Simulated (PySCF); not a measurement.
# Gas-phase acidity of ethenylcyclopropane

System: ethenylcyclopropane, `C=CC1CC1` (C5H8). Non-hydrogen atoms are numbered in `[CH2:1]=[CH:2][CH:3]1[CH2:4][CH2:5]1`. These are map numbers, not IUPAC locants.

Energies: ωB97X-D3(BJ)/ma-def2-TZVP (PySCF, density fitting, integration grid level 2) on PBE0-D3(BJ)/ma-def2-SVP structures. ωB97X-D3(BJ) is ωB97X-V with D3(BJ) in place of VV10. Zero-point and thermal terms (298.15 K, 1 bar) come from unscaled PBE0-D3(BJ)/ma-def2-SVP harmonic frequencies, with soft modes damped to free rotors in the entropy.

```jsonl
{"site": "C3 (allylic carbon)", "product": "C=C[C-]1CC1", "ΔH(acid) / eV": "17.30", "ΔG(acid) / eV": "16.95", "gas share": "> 99.9 %", "above best in toluene / eV": "0.000"}
{"site": "C2 (alkene carbon)", "product": "C=[C-]C1CC1", "ΔH(acid) / eV": "17.55", "ΔG(acid) / eV": "17.22", "gas share": "< 0.1 %", "above best in toluene / eV": "0.144"}
{"site": "C1 (alkene carbon)", "product": "[CH-]=CC1CC1", "ΔH(acid) / eV": "17.70", "ΔG(acid) / eV": "17.36", "gas share": "< 0.1 %", "above best in toluene / eV": "0.216"}
{"site": "C4 (methylene carbon)", "product": "C=CC1[CH-]C1", "ΔH(acid) / eV": "17.71", "ΔG(acid) / eV": "17.37", "gas share": "< 0.1 %", "above best in toluene / eV": "0.308"}
```

ΔH and ΔG refer to AH → A⁻ + H⁺ in the gas phase. Shares are Boltzmann weights among the listed products; an error of 10 kJ/mol changes a ratio about 56-fold. Sites whose products fell apart, merged with another or lost in a GFN2-xTB screen aren't listed. Values in solvent are IEF-PCM free energies relative to the most favourable product.

Among these, C3 (allylic carbon) wins by 0.27 eV in gas-phase free energy over C2.

In toluene the product from C3 is solvated 1.31 eV more strongly than the parent (electrostatics only).

Vertical detachment energies of the anions: `C=CC1[CH-]C1` 1.17 eV, `C=C[C-]1CC1` 0.75 eV, `C=[C-]C1CC1` 1.32 eV, `[CH-]=CC1CC1` 1.36 eV.

Measured values (NIST Chemistry WebBook, evaluated or the median of agreeing entries): deprotonation enthalpy (ΔH) 1647 kJ/mol (computed 1669, difference 22); gas-phase acidity (ΔG) 1617 kJ/mol (computed 1636, difference 19). These are compared with the most favourable site that keeps the skeleton.

Note: the order of C1 and C4 is undecided: the gaps lie inside the method's error (some 10 kJ/mol, one structure a species); one E/Z form of each vinyl-type anion was tried, and another may lie lower.

Structures, frequencies and single points took 23 min of wall time on 1 thread of Arm Neoverse V2 (shared host), launched as `OMP_NUM_THREADS=1 python redox_run.py task.json out`.
